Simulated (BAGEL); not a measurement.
# CH5BF− (SMILES C[BH2-]F): a chain of runs

Wanted: energy and forces (RI-MP2/cc-pVDZ), then energy and gradient (RI-MP2/cc-pVDZ), then energy and gradient (RI-MP2/cc-pVDZ), then energy and forces (RI-MP2/cc-pVDZ) of CH5BF−. The setting varied is the fitting correlation. 

The calculation is run with BAGEL 1.2.2.

2 further runs of the same task are left out: 2 set aside as unsound or not needed.

### Step 1. The structure to begin with

CH5BF− has 8 atoms, charge -1, and is taken as a singlet. As SMILES, `C[BH2-]F`. The shape is that of a GFN2-xTB optimisation.

Bond lengths: C1–B2 1.647 Å, B2–F3 1.455 Å, C1–H4 1.094 Å, C1–H5 1.093 Å, C1–H6 1.093 Å, B2–H7 1.227 Å, B2–H8 1.227 Å. Some angles: C1–B2–F3 109.2°, C1–B2–H7 111.1°, C1–B2–H8 111.2°, F3–B2–H7 107.4°, F3–B2–H8 107.4°, B2–C1–H4 111.1°, B2–C1–H5 112.1°, B2–C1–H6 112.0°, H7–B2–H8 110.6°, H4–C1–H5 107.2°.

### Step 2. Energy and forces at RI-MP2/cc-pVDZ (density fitting with tzvpp-jkfit, svp-jkfit for correlation, property dipole) (run 1)

calc.json reads:

```json
{ "bagel": [

{
  "title": "molecule",
  "basis": "cc-pvdz.json",
  "df_basis": "tzvpp-jkfit",
  "angstrom": "true",
  "geometry": [
    { "atom": "C", "xyz": [   -0.631540,    0.494350,   -0.258780 ] },
    { "atom": "B", "xyz": [    0.558430,   -0.523170,    0.253040 ] },
    { "atom": "F", "xyz": [    1.822410,    0.196230,    0.281390 ] },
    { "atom": "H", "xyz": [   -1.599680,   -0.014200,   -0.285860 ] },
    { "atom": "H", "xyz": [   -0.440060,    0.877130,   -1.264440 ] },
    { "atom": "H", "xyz": [   -0.740590,    1.361010,    0.397950 ] },
    { "atom": "H", "xyz": [    0.338240,   -0.921460,    1.392730 ] },
    { "atom": "H", "xyz": [    0.692770,   -1.469900,   -0.516030 ] }
  ]
},
{
  "title": "force",
  "method": [
    {
      "title": "mp2",
      "charge": -1,
      "ncore": 3,
      "aux_basis": "svp-jkfit"
    }
  ]
}

]}
```

The basis set cc-pVDZ is read from a file made from the Basis Set Exchange's data (not shown).

On the command line:

```sh
$ BAGEL_NUM_THREADS=1 BAGEL calc.json > calc.out
```

Standard output:

```text
* using 1 threads per process

  ===============================================================
  ===============================================================

  *** Geometry ***

  { "atom" : "C", "xyz" : [     -1.193438,      0.934186,     -0.489023 ] },
  { "atom" : "B", "xyz" : [      1.055280,     -0.988648,      0.478176 ] },
  { "atom" : "F", "xyz" : [      3.443856,      0.370821,      0.531750 ] },
  { "atom" : "H", "xyz" : [     -3.022957,     -0.026834,     -0.540197 ] },
  { "atom" : "H", "xyz" : [     -0.831593,      1.657535,     -2.389445 ] },
  { "atom" : "H", "xyz" : [     -1.399512,      2.571936,      0.752017 ] },
  { "atom" : "H", "xyz" : [      0.639181,     -1.741307,      2.631878 ] },
  { "atom" : "H", "xyz" : [      1.309146,     -2.777708,     -0.975155 ] },

  Number of auxiliary basis functions:      317

  Since a DF basis is specified, we compute 2- and 3-index integrals:
    o Being stored without compression. Storage requirement is 0.011 GB

  Number of basis functions:       67
  Number of electrons      :       25

    * METHOD: MOLECULE                             0.09

  The gradients will be computed analytically.

  *** RHF ***

  === Nuclear Repulsion ===
    67.8701134482

      * DIIS with orbital gradients will be used.

  === RHF iteration (cc-pvdz.json) ===
      0       -164.72160389          0.02260226           0.02
      1       -164.89595791          0.01038607           0.01
      2       -164.94442443          0.00193477           0.02
      3       -164.94624567          0.00074961           0.01
      4       -164.94647575          0.00009832           0.02
      5       -164.94648134          0.00002532           0.02
      6       -164.94648174          0.00000920           0.01
      7       -164.94648179          0.00000107           0.01
      8       -164.94648179          0.00000036           0.01
      9       -164.94648179          0.00000012           0.02
     10       -164.94648179          0.00000003           0.02
     11       -164.94648179          0.00000000           0.02
    * SCF iteration converged.

    * Permanent dipole moment:
           (    0.380040,    -0.732044,     0.280805) a.u.

  === DF-MP2 calculation ===

    * freezing 3 orbitals
  Number of auxiliary basis functions:      317

  Since a DF basis is specified, we compute 2- and 3-index integrals:
    o Being stored without compression. Storage requirement is 0.011 GB

  Number of basis functions:       67
  Number of electrons      :       25

      MP2 correlation energy:   -0.4506718449

    * Permanent dipole moment: MP2 unrelaxed
           (    0.359886,    -0.742181,     0.279968) a.u.

  === Z-vector iteration ===

      0     0.00050418888234           0.01
      1     0.00007168823331           0.01
      2     0.00002010909511           0.01
      3     0.00000434935099           0.01
      4     0.00000112003812           0.01
      5     0.00000024772558           0.01
      6     0.00000005753740           0.01
      7     0.00000001099104           0.01
      8     0.00000000205866           0.01

    * Permanent dipole moment: MP2 relaxed
           (    0.283770,    -0.774725,     0.275177) a.u.

  * Nuclear energy gradient

    o Atom   0
        x         -0.0071935642
        y          0.0110745089
        z         -0.0043489427
    o Atom   1
        x         -0.0033943714
        y         -0.0104855624
        z          0.0022235093
    o Atom   2
        x         -0.0113924772
        y         -0.0088443309
        z          0.0004806773
    o Atom   3
        x          0.0106749230
        y          0.0042191758
        z          0.0007173516
    o Atom   4
        x         -0.0019333627
        y         -0.0039383588
        z          0.0106448468
    o Atom   5
        x          0.0012609429
        y         -0.0090739840
        z         -0.0070630636
    o Atom   6
        x          0.0076900938
        y          0.0058754708
        z         -0.0106200324
    o Atom   7
        x          0.0042878158
        y          0.0111730805
        z          0.0079656538

    * METHOD: FORCE                                1.76

  ===============================================================
```

It took 2.1 s on 1 thread of Intel Xeon Platinum 8488C (Sapphire Rapids), shared host; peak memory 0.12 GiB.

### Step 3. Energy and gradient at RI-MP2/cc-pVDZ (density fitting with tzvpp-jkfit, cc-pvdz-ri for correlation, property dipole) (run 2)

input.json reads:

```json
{ "bagel": [

{
  "title": "molecule",
  "basis": "cc-pvdz.json",
  "df_basis": "tzvpp-jkfit",
  "angstrom": true,
  "geometry": [
    { "atom": "C", "xyz": [      -0.631540,       0.494350,      -0.258780 ] },
    { "atom": "B", "xyz": [       0.558430,      -0.523170,       0.253040 ] },
    { "atom": "F", "xyz": [       1.822410,       0.196230,       0.281390 ] },
    { "atom": "H", "xyz": [      -1.599680,      -0.014200,      -0.285860 ] },
    { "atom": "H", "xyz": [      -0.440060,       0.877130,      -1.264440 ] },
    { "atom": "H", "xyz": [      -0.740590,       1.361010,       0.397950 ] },
    { "atom": "H", "xyz": [       0.338240,      -0.921460,       1.392730 ] },
    { "atom": "H", "xyz": [       0.692770,      -1.469900,      -0.516030 ] }
  ]
},

{
  "title": "force",
  "method": [
    { "title": "mp2", "charge": -1, "ncore": 3, "aux_basis": "cc-pvdz-ri" }
  ]
}

]}
```

The basis set cc-pVDZ is read from a file made from the Basis Set Exchange's data (not shown).

On the command line:

```sh
$ BAGEL_NUM_THREADS=1 BAGEL input.json > input.out
```

Standard output:

```text
* using 1 threads per process

  ===============================================================
  ===============================================================

  *** Geometry ***

  { "atom" : "C", "xyz" : [     -1.193438,      0.934186,     -0.489023 ] },
  { "atom" : "B", "xyz" : [      1.055280,     -0.988648,      0.478176 ] },
  { "atom" : "F", "xyz" : [      3.443856,      0.370821,      0.531750 ] },
  { "atom" : "H", "xyz" : [     -3.022957,     -0.026834,     -0.540197 ] },
  { "atom" : "H", "xyz" : [     -0.831593,      1.657535,     -2.389445 ] },
  { "atom" : "H", "xyz" : [     -1.399512,      2.571936,      0.752017 ] },
  { "atom" : "H", "xyz" : [      0.639181,     -1.741307,      2.631878 ] },
  { "atom" : "H", "xyz" : [      1.309146,     -2.777708,     -0.975155 ] },

  Number of auxiliary basis functions:      317

  Since a DF basis is specified, we compute 2- and 3-index integrals:
    o Being stored without compression. Storage requirement is 0.011 GB

  Number of basis functions:       67
  Number of electrons      :       25

    * METHOD: MOLECULE                             0.09

  The gradients will be computed analytically.

  *** RHF ***

  === Nuclear Repulsion ===
    67.8701134482

      * DIIS with orbital gradients will be used.

  === RHF iteration (cc-pvdz.json) ===
      0       -164.72160389          0.02260226           0.02
      1       -164.89595791          0.01038607           0.02
      2       -164.94442443          0.00193477           0.02
      3       -164.94624567          0.00074961           0.02
      4       -164.94647575          0.00009832           0.02
      5       -164.94648134          0.00002532           0.02
      6       -164.94648174          0.00000920           0.01
      7       -164.94648179          0.00000107           0.01
      8       -164.94648179          0.00000036           0.01
      9       -164.94648179          0.00000012           0.01
     10       -164.94648179          0.00000003           0.01
     11       -164.94648179          0.00000000           0.02
    * SCF iteration converged.

    * Permanent dipole moment:
           (    0.380040,    -0.732044,     0.280805) a.u.

  === DF-MP2 calculation ===

    * freezing 3 orbitals
  Number of auxiliary basis functions:      238

  Since a DF basis is specified, we compute 2- and 3-index integrals:
    o Being stored without compression. Storage requirement is 0.009 GB

  Number of basis functions:       67
  Number of electrons      :       25

      MP2 correlation energy:   -0.4509068249

    * Permanent dipole moment: MP2 unrelaxed
           (    0.359836,    -0.742193,     0.279962) a.u.

  === Z-vector iteration ===

      0     0.00050452762972           0.01
      1     0.00007169509613           0.01
      2     0.00002008943114           0.01
      3     0.00000433993344           0.01
      4     0.00000111787467           0.01
      5     0.00000024715798           0.01
      6     0.00000005742860           0.01
      7     0.00000001099111           0.01
      8     0.00000000205741           0.01

    * Permanent dipole moment: MP2 relaxed
           (    0.283315,    -0.774576,     0.275049) a.u.

  * Nuclear energy gradient

    o Atom   0
        x         -0.0072280091
        y          0.0111005711
        z         -0.0043627743
    o Atom   1
        x         -0.0034376006
        y         -0.0105180610
        z          0.0022246637
    o Atom   2
        x         -0.0113461134
        y         -0.0088186537
        z          0.0004819837
    o Atom   3
        x          0.0107017796
        y          0.0042279144
        z          0.0007196742
    o Atom   4
        x         -0.0019347188
        y         -0.0039486374
        z          0.0106698022
    o Atom   5
        x          0.0012667594
        y         -0.0090958413
        z         -0.0070778384
    o Atom   6
        x          0.0076939022
        y          0.0058717129
        z         -0.0106409766
    o Atom   7
        x          0.0042840007
        y          0.0111809950
        z          0.0079854655

    * METHOD: FORCE                                1.48

  ===============================================================
```

It took 1.8 s on 1 thread of Intel Xeon Platinum 8488C (Sapphire Rapids), shared host; peak memory 0.11 GiB.

(Continued in part 2 of 2.)
